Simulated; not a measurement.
Strength of the S–O bond: CH4O3S → CH3O2S + OH

Species: CH4O3S (methanesulfonic acid) `CS(=O)(=O)O`, singlet; CH3O2S `C[S](=O)=O`, doublet; OH, doublet. 

Shapes, held fixed at every level: PBE0-D4/def2-TZVP. Flexible molecules stand in one conformer, not always the lowest. Programs: an electronic-structure code. The zero-point and thermal change to 298 K, harmonic and unscaled (PBE0-D4/def2-TZVP), is -16.3 kJ/mol.

```
               level                    kind  ΔH(298 K) (kJ/mol)  less CCSD(T)/CBS estimate core time (sum over the molecules)
    SPW92/def2-TZVPP                     LDA              +458.2                      +76.9                              7.9 s
r2SCAN-D4/def2-TZVPP                meta-GGA              +354.2                      -27.1                               28 s
 B3LYP-D4/def2-TZVPP           global hybrid              +343.4                      -37.9                               26 s
  wB97X-V/def2-TZVPP  range-separated hybrid              +372.5                       -8.8                               44 s
        MP2/def2-SVP     perturbation theory              +342.0                      -39.3                                  –
    CCSD(T)/def2-SVP   coupled cluster or CI              +307.8                      -73.5                               30 s
  CCSD(T)/def2-TZVPP   coupled cluster or CI              +364.8                      -16.5                            8.4 min
CCSD(T)/CBS estimate   coupled cluster or CI              +381.3                        0.0                             10 min
```

The highest level, CCSD(T)/CBS estimate, gives ΔH(298 K) = +381.3 kJ/mol; the levels span +307.8 to +458.2. The column of differences is taken from that level and isn't an error. No measured value is set beside it here. Open shells run unrestricted unless RO is named. The CBS estimate extrapolates MP2 from def2-TZVPP and def2-QZVPP and adds CCSD(T) − MP2 in the triple-zeta set, cores frozen. Core time is wall time times threads, on shared x86 and Arm servers, and rough.

Time and hardware: 21 of the runs behind this (inputs of 2 to 9 atoms) needed 0.31 s to 2.5 min of wall time each (median 2.7 s), on 2 to 4 threads of AMD EPYC 7R13 (where recorded). Among them: CCSD(T)/def2-SVP single point (3 runs), 0.45 to 9.5 s each; B3LYP-D4/def2-TZVPP single point (3 runs), 0.36 to 7 s each; wB97X-V/def2-TZVPP single point (3 runs), 0.86 to 13 s each; PBE0-D4/def2-TZVP vibrational analysis (3 runs), 2.7 s to 2.1 min each. This isn't a like-for-like benchmark. Some hosts were shared, so the times are rough. The program was a development build.
